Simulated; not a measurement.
Task: a single point in a Gaussian basis of C2H4FNS, SMILES NC(=S)CF, with the program through its Python package. Give the script and its output. Level of theory: B3LYP, 6-31G* basis, multiplicity 1.

```json
{"atom": "N", "x (Å)": "-1.2784", "y (Å)": "-0.2834", "z (Å)": "0.2244"}
{"atom": "C", "x (Å)": "-0.0884", "y (Å)": "0.2179", "z (Å)": "0.5420"}
{"atom": "S", "x (Å)": "0.1564", "y (Å)": "0.9541", "z (Å)": "2.0003"}
{"atom": "C", "x (Å)": "1.0771", "y (Å)": "0.0375", "z (Å)": "-0.4941"}
{"atom": "F", "x (Å)": "0.5303", "y (Å)": "-0.6038", "z (Å)": "-1.6279"}
{"atom": "H", "x (Å)": "-1.4944", "y (Å)": "-0.6688", "z (Å)": "-0.6857"}
{"atom": "H", "x (Å)": "-2.0737", "y (Å)": "-0.1383", "z (Å)": "0.8627"}
{"atom": "H", "x (Å)": "1.8454", "y (Å)": "-0.5741", "z (Å)": "-0.0861"}
{"atom": "H", "x (Å)": "1.4143", "y (Å)": "1.0126", "z (Å)": "-0.7526"}
```

The script, `run_energy.py`:
```python
# -*- coding: utf-8 -*-
'''Single point of C2H4FNS in a Gaussian basis.'''

from pathlib import Path
import warnings

import dft

BASIS = '6-31G*'
FUNCTIONAL = 'B3LYP'


def main():
    warnings.simplefilter('ignore', dft.DeckWarning)

    geometry_ang = [
        ('N', (-1.2784, -0.2834, 0.2244)),
        ('C', (-0.0884, 0.2179, 0.542)),
        ('S', (0.1564, 0.9541, 2.0003)),
        ('C', (1.0771, 0.0375, -0.4941)),
        ('F', (0.5303, -0.6038, -1.6279)),
        ('H', (-1.4944, -0.6688, -0.6857)),
        ('H', (-2.0737, -0.1383, 0.8627)),
        ('H', (1.8454, -0.5741, -0.0861)),
        ('H', (1.4143, 1.0126, -0.7526)),
    ]
    c2h4fns = dft.Crystal.molecule()
    for symbol, xyz in geometry_ang:
        c2h4fns = c2h4fns.atom(symbol, xyz)

    calculation = (
        c2h4fns.calculation()
        .basis(gaussian=BASIS)  # the orbital basis, by name
        .functional(FUNCTIONAL)
        .orbitals()
    )
    result = calculation.run(threads=1, runs_dir='c2h4fns_runs')
    r = result.report

    print(f'E = {r["free_energy_ev"]:.6f} eV = {r["free_energy_ev"] / 27.211386246:.7f} Ha')
    print('converged:', r['converged'], ' doubts:', r['published_state_doubts'] or 'none')

    lines = Path(r['orbitals_path']).read_text().splitlines()
    field_of = lambda key: [line.split('=')[1].strip() for line in lines if line.startswith(key)]
    orbitals = [(27.211386 * float(e), s, float(n)) for e, s, n in zip(field_of('Ene='), field_of('Spin='), field_of('Occup='))]
    homo = max(e for e, _, n in orbitals if n > 0.5)
    lumo = min(e for e, _, n in orbitals if n < 0.5)
    print(f'HOMO {homo:.3f} eV, LUMO {lumo:.3f} eV, gap {lumo - homo:.3f} eV')


if __name__ == '__main__':
    main()
```

`python run_energy.py` gives:
```text
E = -17181.000592 eV = -631.3901261 Ha
converged: True  doubts: none
HOMO -5.885 eV, LUMO -0.953 eV, gap 4.932 eV
```

Total energies depend on the basis set; only differences at equal settings carry meaning. The geometry is a force-field or estimated start, not a minimum of this method, and the basis set is short of its limit. b3lyp holds the VWN-RPA fit, as in Gaussian; the form of ORCA and Turbomole is b3lyp5. Levels such as HOMO and LUMO are orbital energies: with these approximate functionals they aren't the ionisation energy and electron affinity, and their gap isn't the fundamental gap. It ran for 3.4 s on 1 thread of Arm Neoverse V1 (shared host), peak memory 0.22 GiB.

(A comment or docstring line of the script was reworded after the run, the code is as it ran; lines on the test bed's own set-up are left out of the output.)
